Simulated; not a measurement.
`N=C(O)CS` and `N=C(O)F` differ in one atom or group.

PBE0-D4/def2-TZVP geometries, multiplicity 1. Each molecule was computed in one conformer, which needn't be the lowest.

```tsv
property	`N=C(O)CS`
HOMO–LUMO gap (PBE0/def2-TZVPP) / eV	7.57
size of the dipole moment (PBE/def2-TZVPP) / D	1.26
HOMO–LUMO gap (ωB97M-V/def2-TZVPP) / eV	11.55
LUMO energy (PBE0/def2-TZVPP) / eV	0.14
HOMO energy (B3LYP/def2-TZVPP) / eV	-7.19
HOMO energy (PBE0/def2-TZVPP) / eV	-7.44
```

**Question.** Give the same properties after the change, and the shifts. (An estimate is asked.)

**Answer.** The calculation gave: 
```tsv
property	`N=C(O)F`	shift
HOMO–LUMO gap (PBE0/def2-TZVPP) / eV	9.40	1.83
size of the dipole moment (PBE/def2-TZVPP) / D	0.51	-0.75
HOMO–LUMO gap (ωB97M-V/def2-TZVPP) / eV	13.21	1.66
LUMO energy (PBE0/def2-TZVPP) / eV	0.84	0.70
HOMO energy (B3LYP/def2-TZVPP) / eV	-8.33	-1.14
HOMO energy (PBE0/def2-TZVPP) / eV	-8.56	-1.12
```

With PBE0 the HOMO falls by 1.12 eV and the LUMO rises by 0.70 eV, so the gap widens by about 1.82 eV. PBE moves the HOMO by -0.94 eV and ωB97M-V by -1.21 eV. Dipoles are sizes alone; their direction can turn.

B3LYP here is the variant with VWN-RPA as its local correlation; programs differ in this.

Positive LUMOs are unbound, so they and the gaps depend on the basis.

Wall times of runs on species here (6 to 10 atoms): PBE0-D4/def2-TZVPP single point (2 runs), 1.2 to 2.4 s each on 2 to 4 threads; B97M-V/def2-TZVPP single point, 4.3 s on 2 threads; PBE0-D4/def2-TZVP relaxation (2 runs), 15 to 26 s each on 2 to 4 threads; PBE0-D4/def2-TZVP vibrational analysis, 36 s on 2 threads. The processor was Arm Neoverse V2. The hosts were shared, and the program was a development build.
